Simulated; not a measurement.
**Appearance energy of a fragment ion: CHO2 → CO+ + OH + e⁻**

Species: CHO2 `O=[C]O`, doublet; CO+, doublet; OH, doublet. 

Shapes, held fixed at every level: PBE0-D4/def2-TZVP. Flexible molecules stand in one conformer, not always the lowest. Programs: an electronic-structure code. Electronic energies: no zero-point or thermal term.

Task: Estimate ΔE of this reaction.

Result: B2PLYP/def2-TZVPP gives ΔE = +15.28 eV; the levels span +13.15 to +16.77. The median of the levels is +15.33. No measured value is set beside it here. Spin contamination: CO+ (⟨S²⟩ up to 0.95). Open shells run unrestricted unless RO is named. The onset seen in experiment also holds zero-point changes and kinetic shifts. Core time is wall time times threads, on shared x86 and Arm servers, and rough.

```csv
level,kind,ΔE (eV),core time (sum over the molecules)
HF/def2-SVP,Hartree–Fock,+13.30,–
HF/def2-TZVPP,Hartree–Fock,+13.15,–
SPW92/def2-TZVPP,LDA,+16.77,2.6 s
BHLYP-D4/def2-TZVPP,global hybrid,+15.22,4.1 s
r2SCAN0-D4/def2-TZVPP,global hybrid,+15.39,7.5 s
wB97M-V/def2-TZVPP,range-separated hybrid,+15.44,12 s
wB97X-V/def2-TZVPP,range-separated hybrid,+15.54,10 s
B2PLYP/def2-TZVPP,double hybrid,+15.28,6.5 s
```

Run times: 27 timed runs behind this (inputs of 2 to 4 atoms) took 0.25 to 13 s of wall time each (median 0.96 s), on 2 threads of AMD EPYC 7R13 (where recorded). Some hosts were shared, so the times are rough. The program was a development build.
